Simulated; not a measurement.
Input file for the program: R-revPBE/def2-TZVPPD on CH4O (SMILES CO) with ghost functions. Files ending in .json are basis or fitting sets from the Basis Set Exchange.

Input:
```yaml
crystal:
  periodic: [false, false, false]
  atoms:
    - {symbol: C, position_ang: [0.15332871, 0.40040939, 3.73423673]}
    - {symbol: O, position_ang: [-0.31172849, -0.81024463, 3.16323020]}
    - {symbol: H, position_ang: [1.19002407, 0.62060629, 3.45281965]}
    - {symbol: H, position_ang: [0.11168751, 0.28306307, 4.81667134]}
    - {symbol: H, position_ang: [-0.47286769, 1.25704948, 3.45774456]}
    - {symbol: H, position_ang: [-0.27968213, -0.72142101, 2.20242595]}
basis:
  gaussian:
    orbitals: def2-TZVPPD.json
    ghost_atoms:
      - {symbol: C, position_ang: [0.59472112, -0.26677288, -0.04863965]}
      - {symbol: C, position_ang: [-0.64630228, 0.20186714, -0.04426502]}
      - {symbol: H, position_ang: [0.81926557, -1.28237406, -0.35108271]}
      - {symbol: H, position_ang: [1.43606230, 0.34779284, 0.24828459]}
      - {symbol: H, position_ang: [-0.86957843, 1.21851583, 0.25619678]}
      - {symbol: H, position_ang: [-1.48794915, -0.41104566, -0.34311878]}
hamiltonian:
  xc: {name: revPBE}
scf: {lower_state_search: off}
```

The log:

```
WARN dft: RAYON_NUM_THREADS=1 ignored (pool sized by the plan → 1); use --threads N
Functional definition: revPBE
these checks for a lower state are left out or cut short: stability, starts, cluster_reference, orbital_swaps, neighbouring_geometries, increment
integrals: 0.17 GiB planned
1114 factors; their error is unknown
mean field: 1.47 GiB planned
mean field evaluation 1: about -3142.6441 eV, gradient 5.8e1 eV
mean field evaluation 2: about -3122.3410 eV, gradient 1.1e2 eV
mean field evaluation 4: about -3149.2977 eV, gradient 8.1e0 eV
mean field evaluation 8: about -3149.4285 eV, gradient 2.6e-2 eV
mean field evaluation 16: about -3149.4082 eV, gradient 1.4e-5 eV
mean field -3149.40816375 eV, -115.7386152725 hartree, gradient 1.3e-6 eV, S^2 0.000000; 0 other end points of the search recorded, 0 dependent functions left out
reference -3149.40821632 eV, -115.7386172042 hartree; 9, 9 occupied and 278, 278 virtual orbitals, 1114 factors
Total energy: -3149.40821632 eV, -115.7386172042 hartree
Checks for a lower state left out: stability, starts, cluster_reference, orbital_swaps, neighbouring_geometries, increment
```

The calculation finished and met its thresholds.

Cost: about 1.9 core-seconds (a rough figure).
